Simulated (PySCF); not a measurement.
Input for PySCF:
```python
from pyscf import gto, scf, dft

mol = gto.M(
    atom='''
N    -0.00000000   -0.00000000   -0.56106207
O     0.00000000    0.00000000    0.49092931
''',
    basis='cc-pvdz',
    charge=2,
    spin=3,
    verbose=4,
)

mf = dft.ROKS(mol)
mf.xc = 'tpss'
mf.kernel()
mf.analyze()
```

Estimate the number of basis functions that TPSS/cc-pVDZ (PySCF) returns for this input.

28

What is the computed nuclear repulsion energy (TPSS/cc-pVDZ)?

28.1694 Eh

Give the total energy at the level TPSS/cc-pVDZ.

-128.2078 Eh

These values belong to the state on which the SCF converged, which isn't shown to be the lowest.
